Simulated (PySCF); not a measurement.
Unknown compound

Molecular formula: C6H8. Simulated spectra:

$^{1}$H NMR (400 MHz, computed): δ 6.88 (t, 1H), 6.59 (d, 1H), 6.39 (m, 1H), 2.40 (d, 3H), 1.40 (m, 2H).

$^{13}$C{$^{1}$H} NMR (computed): δ 144.9 (CH), 122.7 (CH), 120.9 (C), 108.7 (CH), 16.9 (CH3), 10.7 (CH2).

One averaged value for each set of equivalent atoms, single conformer, in vacuum, non-relativistic. Shieldings: GIAO PBE0/pcSseg-1; geometry: GFN2-xTB; PySCF 2.14.

Referencing at the same level of theory: $^{1}$H, $^{13}$C vs TMS.

Q: Which candidate is it?
A. C/C=C\C1=CC1
B. C1=CCC=CC1
C. CC=C=C=CC
D. C1=CCCC=C1
E. C1[C@H]2C[C@H]3[C@@H]1[C@@H]23

A: A. 

1. Rings plus π bonds: 3 (1 ring in the answer).
2. 6 carbon signals for 6 carbons: no two carbons are equivalent.
3. Carbon types of the structure: 1 × C, 3 × CH, 1 × CH2, 1 × CH3, which accounts for all hydrogens.
4. δC 144.9, 122.7, 108.7: alkene CH; as expected for a trigonal carbon in a double bond.
5. δC 120.9: fully substituted alkene carbon; as expected for a trigonal carbon in a double bond.
6. δC 16.9: allylic methyl carbon; a saturated carbon with 1 carbon neighbour and no heteroatom attached.
7. δC 10.7: three-membered-ring carbon; carbons of three-membered rings are unusually shielded.
8. δH 1.40: hydrogen on a three-membered-ring carbon; cyclopropane-type protons are shielded by the ring.

The others: C1[C@H]2C[C@H]3[C@@H]1[C@@H]23 would give 4 carbon signals, not 6; C1=CCCC=C1 would give 3 carbon signals, not 6; C1=CCC=CC1 would give 2 carbon signals, not 6; CC=C=C=CC would give 3 carbon signals, not 6.

Shifts are as computed. Against solution values, carbons near 30 ppm lie about +3 ppm off and those near 130 ppm about +5 ppm. Of 1211 compounds with measured shifts, 218 miss one by over three times the rms of a fit or turn the order of signals round; such compounds aren't used in these exercises. No couplings were computed; multiplicities are counted from neighbouring protons, with m where these are inequivalent, close in shift, in a saturated or five-membered ring or joined by F or P, and br s for small geminal =CH2 splittings.

Cost: 5 timed runs behind this (PBE0/pcSseg-1 NMR shielding; inputs of 14 atoms) took 10 to 19 s of wall time each (median 12 s), on one thread of Arm Neoverse V1 or Arm Neoverse V2 (where recorded). Some hosts were shared with other jobs.
